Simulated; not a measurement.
Geometry (Å), basis def2-TZVP:
```xyz
8

C      0.90537     0.21201     0.12455
C     -0.57470     0.52336    -0.09576
S     -1.46789    -1.02619    -0.44606
H     -2.06486    -1.14742     0.76031
H     -0.65904     1.07514    -1.06337
H      1.42947     1.15296     0.34225
H      1.02574    -0.44256     0.99578
H      1.44515    -0.26828    -0.71515
```

Output of a run of the program:

```
WARN dft: RAYON_NUM_THREADS=4 ignored (pool sized by the plan → 4); use --threads N
Functional definition: B3LYP
integrals: 0.04 GiB planned
851 factors; their error is unknown
mean field: 0.44 GiB planned
mean field evaluation 1: about -12987.2614 eV, gradient 4.0e1 eV
mean field evaluation 2: about -12977.2965 eV, gradient 7.0e1 eV
mean field evaluation 4: about -12991.3277 eV, gradient 3.8e0 eV
mean field evaluation 8: about -12991.3617 eV, gradient 4.5e-2 eV
mean field evaluation 16: about -12991.3675 eV, gradient 1.6e-4 eV
mean field -12991.36748996 eV, -477.4239493907 hartree, gradient 4.3e-5 eV, S^2 0.000000; 0 other end points of the search recorded, 0 dependent functions left out
the calculation of the forces begins
reference -12991.36772511 eV, -477.4239580324 hartree; 17, 17 occupied and 112, 112 virtual orbitals, 851 factors
relax step   1: F+E_penalty+E_count = -12991.61243626 eV  Δ(F+E_penalty+E_count) = +0.000e0 eV  max|allowed force component| = 6.590e-1 eV/Å  Δτ_max = 0.0000 Å  (28 SCF iters, accepted)
these checks for a lower state are left out or cut short: starts, cluster_reference, orbital_swaps, neighbouring_geometries, increment
integrals: 0.04 GiB planned
851 factors; their error is unknown
mean field: 0.44 GiB planned
mean field -12991.41145656 eV, -477.4255651336 hartree, gradient 1.6e-5 eV, S^2 0.000000; 0 other end points of the search recorded, 0 dependent functions left out
the calculation of the forces begins
reference -12991.41169258 eV, -477.4255738072 hartree; 17, 17 occupied and 112, 112 virtual orbitals, 851 factors
relax step   2: F+E_penalty+E_count = -12991.65298856 eV  Δ(F+E_penalty+E_count) = -4.055e-2 eV  max|allowed force component| = 2.972e-1 eV/Å  Δτ_max = 0.1609 Å  (30 SCF iters, accepted)
these checks for a lower state are left out or cut short: starts, cluster_reference, orbital_swaps, neighbouring_geometries, increment
integrals: 0.04 GiB planned
851 factors; their error is unknown
mean field: 0.44 GiB planned
mean field evaluation 32: about -12991.4193 eV, gradient 1.2e-5 eV
mean field -12991.41932312 eV, -477.4258542243 hartree, gradient 1.2e-5 eV, S^2 0.000000; 0 other end points of the search recorded, 0 dependent functions left out
the calculation of the forces begins
reference -12991.41955753 eV, -477.4258628388 hartree; 17, 17 occupied and 112, 112 virtual orbitals, 851 factors
relax step   3: F+E_penalty+E_count = -12991.66104710 eV  Δ(F+E_penalty+E_count) = -8.059e-3 eV  max|allowed force component| = 1.651e-1 eV/Å  Δτ_max = 0.0480 Å  (31 SCF iters, accepted)
these checks for a lower state are left out or cut short: starts, cluster_reference, orbital_swaps, neighbouring_geometries, increment
integrals: 0.04 GiB planned
851 factors; their error is unknown
mean field: 0.44 GiB planned
mean field -12991.42161066 eV, -477.4259382900 hartree, gradient 1.3e-5 eV, S^2 0.000000; 0 other end points of the search recorded, 0 dependent functions left out
the calculation of the forces begins
reference -12991.42184447 eV, -477.4259468822 hartree; 17, 17 occupied and 112, 112 virtual orbitals, 851 factors
relax step   4: F+E_penalty+E_count = -12991.66350020 eV  Δ(F+E_penalty+E_count) = -2.453e-3 eV  max|allowed force component| = 1.970e-1 eV/Å  Δτ_max = 0.0221 Å  (31 SCF iters, accepted)
these checks for a lower state are left out or cut short: starts, cluster_reference, orbital_swaps, neighbouring_geometries, increment
integrals: 0.04 GiB planned
851 factors; their error is unknown
mean field: 0.44 GiB planned
mean field -12991.42239416 eV, -477.4259670829 hartree, gradient 1.5e-5 eV, S^2 0.000000; 0 other end points of the search recorded, 0 dependent functions left out
the calculation of the forces begins
reference -12991.42262528 eV, -477.4259755764 hartree; 17, 17 occupied and 112, 112 virtual orbitals, 851 factors
relax step   5: F+E_penalty+E_count = -12991.66363025 eV  Δ(F+E_penalty+E_count) = -1.301e-4 eV  max|allowed force component| = 1.493e-1 eV/Å  Δτ_max = 0.0432 Å  (31 SCF iters, accepted)
these checks for a lower state are left out or cut short: starts, cluster_reference, orbital_swaps, neighbouring_geometries, increment
integrals: 0.04 GiB planned
851 factors; their error is unknown
mean field: 0.44 GiB planned
mean field -12991.40825755 eV, -477.4254475722 hartree, gradient 1.7e-5 eV, S^2 0.000000; 0 other end points of the search recorded, 0 dependent functions left out
the calculation of the forces begins
reference -12991.40849067 eV, -477.4254561390 hartree; 17, 17 occupied and 112, 112 virtual orbitals, 851 factors
relax step   6: F+E_penalty+E_count = -12991.65070766 eV  Δ(F+E_penalty+E_count) = +1.292e-2 eV  max|allowed force component| = 2.431e-1 eV/Å  Δτ_max = 0.1371 Å  (30 SCF iters, rejected (line search))
these checks for a lower state are left out or cut short: starts, cluster_reference, orbital_swaps, neighbouring_geometries, increment
integrals: 0.04 GiB planned
851 factors; their error is unknown
mean field: 0.44 GiB planned
mean field -12991.42441239 eV, -477.4260412515 hartree, gradient 1.2e-5 eV, S^2 0.000000; 0 other end points of the search recorded, 0 dependent functions left out
the calculation of the forces begins
reference -12991.42464416 eV, -477.4260497691 hartree; 17, 17 occupied and 112, 112 virtual orbitals, 851 factors
relax step   7: F+E_penalty+E_count = -12991.66637310 eV  Δ(F+E_penalty+E_count) = -2.743e-3 eV  max|allowed force component| = 3.368e-2 eV/Å  Δτ_max = 0.0478 Å  (32 SCF iters, accepted)
these checks for a lower state are left out or cut short: starts, cluster_reference, orbital_swaps, neighbouring_geometries, increment
integrals: 0.04 GiB planned
851 factors; their error is unknown
mean field: 0.44 GiB planned
mean field evaluation 64: about -12991.4248 eV, gradient 1.6e-4 eV
mean field -12991.42481610 eV, -477.4260560878 hartree, gradient 1.3e-5 eV, S^2 0.000000; 0 other end points of the search recorded, 0 dependent functions left out
the calculation of the forces begins
reference -12991.42504800 eV, -477.4260646097 hartree; 17, 17 occupied and 112, 112 virtual orbitals, 851 factors
relax step   8: F+E_penalty+E_count = -12991.66660244 eV  Δ(F+E_penalty+E_count) = -2.293e-4 eV  max|allowed force component| = 9.293e-3 eV/Å  Δτ_max = 0.0076 Å  (32 SCF iters, accepted)
these checks for a lower state are left out or cut short: starts, cluster_reference, orbital_swaps, neighbouring_geometries, increment
integrals: 0.04 GiB planned
851 factors; their error is unknown
mean field: 0.44 GiB planned
mean field -12991.42481981 eV, -477.4260562239 hartree, gradient 1.3e-5 eV, S^2 0.000000; 0 other end points of the search recorded, 0 dependent functions left out
the calculation of the forces begins
reference -12991.42505177 eV, -477.4260647482 hartree; 17, 17 occupied and 112, 112 virtual orbitals, 851 factors
relax step   9: F+E_penalty+E_count = -12991.66661865 eV  Δ(F+E_penalty+E_count) = -1.621e-5 eV  max|allowed force component| = 2.630e-3 eV/Å  Δτ_max = 0.0014 Å  (32 SCF iters, accepted)
these checks for a lower state are left out or cut short: starts, cluster_reference, orbital_swaps, neighbouring_geometries, increment
integrals: 0.04 GiB planned
851 factors; their error is unknown
mean field: 0.44 GiB planned
mean field -12991.42479701 eV, -477.4260553863 hartree, gradient 1.3e-5 eV, S^2 0.000000; 0 other end points of the search recorded, 0 dependent functions left out
the calculation of the forces begins
reference -12991.42502900 eV, -477.4260639115 hartree; 17, 17 occupied and 112, 112 virtual orbitals, 851 factors
relax step  10: F+E_penalty+E_count = -12991.66662022 eV  Δ(F+E_penalty+E_count) = -1.572e-6 eV  max|allowed force component| = 1.757e-3 eV/Å  Δτ_max = 0.0008 Å  (32 SCF iters, accepted)
integrals: 0.04 GiB planned
851 factors; their error is unknown
mean field: 0.44 GiB planned
mean field evaluation 96: about -12991.4187 eV, gradient 4.9e-2 eV
mean field -12991.42479701 eV, -477.4260553863 hartree, gradient 1.3e-5 eV, S^2 0.000000; 1 other end points of the search recorded, 0 dependent functions left out
the calculation of the forces begins
reference -12991.42502900 eV, -477.4260639115 hartree; 17, 17 occupied and 112, 112 virtual orbitals, 851 factors
Total energy: -12991.66685221 eV, -477.4349507505 hartree
Atom 0 at     0.931921     0.214395     0.118944 Å, force     0.001757     0.001040     0.001051 eV/Å
Atom 1 at    -0.552366     0.480417    -0.078569 Å, force     0.000627    -0.000114    -0.000002 eV/Å
Atom 2 at    -1.458716    -1.023930    -0.454897 Å, force    -0.001272    -0.001115    -0.000193 eV/Å
Atom 3 at    -2.218193    -1.216515     0.662218 Å, force    -0.000113    -0.000235     0.000063 eV/Å
Atom 4 at    -0.718333     1.149049    -0.931292 Å, force     0.000159     0.000583    -0.000189 eV/Å
Atom 5 at     1.466658     1.173160     0.198440 Å, force    -0.000178    -0.000341    -0.000100 eV/Å
Atom 6 at     1.123938    -0.325763     1.057141 Å, force    -0.000437     0.000271    -0.000562 eV/Å
Atom 7 at     1.464323    -0.371789    -0.669438 Å, force    -0.000543    -0.000088    -0.000067 eV/Å
Dipole moment:     0.142259    -0.249370    -0.078701 e Å
```

**Question.** Write an input that produces this run.

**Answer.** This is not unique; one that fits is 
Input:
```yaml
crystal:
  periodic: [false, false, false]
  atoms:
    - {symbol: C, position_ang: [0.90536667, 0.21200523, 0.12454538]}
    - {symbol: C, position_ang: [-0.57470198, 0.52335631, -0.09576270]}
    - {symbol: S, position_ang: [-1.46788515, -1.02618943, -0.44606387]}
    - {symbol: H, position_ang: [-2.06485923, -1.14741528, 0.76031336]}
    - {symbol: H, position_ang: [-0.65904455, 1.07514377, -1.06337132]}
    - {symbol: H, position_ang: [1.42946527, 1.15295967, 0.34225392]}
    - {symbol: H, position_ang: [1.02574371, -0.44255865, 0.99578214]}
    - {symbol: H, position_ang: [1.44514584, -0.26827778, -0.71514912]}
basis:
  gaussian:
    orbitals: def2-TZVP
hamiltonian:
  xc: b3lyp
  dispersion: d3bj
total_charge: -1
relax: {f_tol: 0.002, max_steps: 150}
```
